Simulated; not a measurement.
The input, for the program:

```yaml
crystal:
  periodic: [false, false, false]
  atoms:
    - {symbol: Al, position_ang: [0.000000, 0.074413, -0.095633]}
    - {symbol: H, position_ang: [0.000000, -1.372409, -0.753982]}
    - {symbol: H, position_ang: [0.420650, -0.309773, 1.656991]}
    - {symbol: H, position_ang: [-0.420650, -0.309773, 1.656991]}
basis:
  gaussian: {orbitals: def2-SVP}
total_charge: 1
magnetization: {spin_polarized: false, initial_magnetization: 3}
correlation: {active_space: {window: {electrons: 5, orbitals: 7}}}
scf: {lower_state_search: off}
```

```sh
$ dft run in.yaml --threads 1 --pin off --events-out ev --progress --plain --max-ram 2393MiB
```

The program prints:

```
these checks for a lower state are left out or cut short: stability, starts, cluster_reference, orbital_swaps, neighbouring_geometries, increment
315 factors; integrals over basis functions are off by at most 1.1e-3 eV
mean field evaluation 1: about -6612.3579 eV, gradient 8.9e0 eV
mean field evaluation 2: about -6612.3626 eV, gradient 8.9e0 eV
mean field evaluation 4: about -6614.0866 eV, gradient 1.5e0 eV
mean field evaluation 8: about -6614.1270 eV, gradient 7.2e-4 eV
mean field -6614.12701716 eV, -243.0646846644 hartree, gradient 2.0e-6 eV, S^2 3.750000; 0 other end points of the search recorded, 0 dependent functions left out
reference -6614.12701716 eV, -243.0646846644 hartree; 9, 6 occupied and 24, 27 virtual orbitals, 315 factors
state -6614.99919395 eV, -243.0967365700 hartree
Total energy: -6614.99919395 eV, -243.0967365700 hartree
Checks for a lower state left out: stability, starts, cluster_reference, orbital_swaps, neighbouring_geometries, increment
```

Natural occupations: 1.9644 1.0010 0.9996 0.9987 0.0218 0.0106 0.0038.

Ran on 1 thread of Arm Neoverse V2, shared host: 0.27 s wall, 0.07 GiB peak host memory.
